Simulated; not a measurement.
in.yaml

```yaml
crystal:
  periodic: [false, false, false]
  atoms:
    - {symbol: Zr, position_ang: [0.000000, 0.000000, 0.000000]}
    - {symbol: C, position_ang: [0.000000, 0.000000, 2.091000]}
basis:
  gaussian: {orbitals: def2-SVP}
total_charge: 1
magnetization: {spin_polarized: false, initial_magnetization: 7}
correlation: {method: ccsdtq, electrons: outside_noble_gas}
```

```sh
$ dft run in.yaml --threads 2 --pin off --events-out ev --progress --plain --max-ram 24576MiB --backend cuda --devices 0, --max-vram 18GiB
```

The program prints:

```
811 factors; integrals over basis functions are off by at most 1.2e-7 eV
mean field evaluation 1: about -2276.0812 eV, gradient 1.6e1 eV
mean field evaluation 2: about -2276.0900 eV, gradient 1.6e1 eV
mean field evaluation 4: about -2278.3301 eV, gradient 2.3e0 eV
mean field evaluation 8: about -2278.4101 eV, gradient 2.6e-1 eV
mean field evaluation 16: about -2278.4596 eV, gradient 4.9e-1 eV
mean field evaluation 32: about -2278.4029 eV, gradient 4.3e-1 eV
mean field evaluation 64: about -2277.7833 eV, gradient 5.5e-6 eV
mean field evaluation 96: about -2278.4156 eV, gradient 1.3e0 eV
mean field evaluation 128: about -2278.4421 eV, gradient 5.5e-3 eV
mean field evaluation 160: about -2275.9087 eV, gradient 5.2e0 eV
...
cycle  25  -1.28071751 eV  change    1.1e-5 eV  update   3.1e-5
cycle  26  -1.28071698 eV  change    5.3e-7 eV  update   1.8e-5
cycle  27  -1.28071733 eV  change   -3.4e-7 eV  update   1.3e-5
cycle  28  -1.28071730 eV  change    3.0e-8 eV  update   8.6e-6
cycle  29  -1.28071683 eV  change    4.7e-7 eV  update   5.8e-6
cycle  30  -1.28071659 eV  change    2.4e-7 eV  update   5.3e-6
cycle  31  -1.28071683 eV  change   -2.4e-7 eV  update   2.1e-6
cycle  32  -1.28071692 eV  change   -9.1e-8 eV  update   1.8e-6
cycle  33  -1.28071694 eV  change   -2.1e-8 eV  update   1.3e-6
cycle  34  -1.28071689 eV  change    5.3e-8 eV  update   7.1e-7
Total energy: -2279.88748924 eV, -83.7843198664 hartree
```

Ran on 2 threads of AMD EPYC 7R13 with a shared H100 80 GB, shared host: 40 s wall, 0.82 GiB peak host memory.
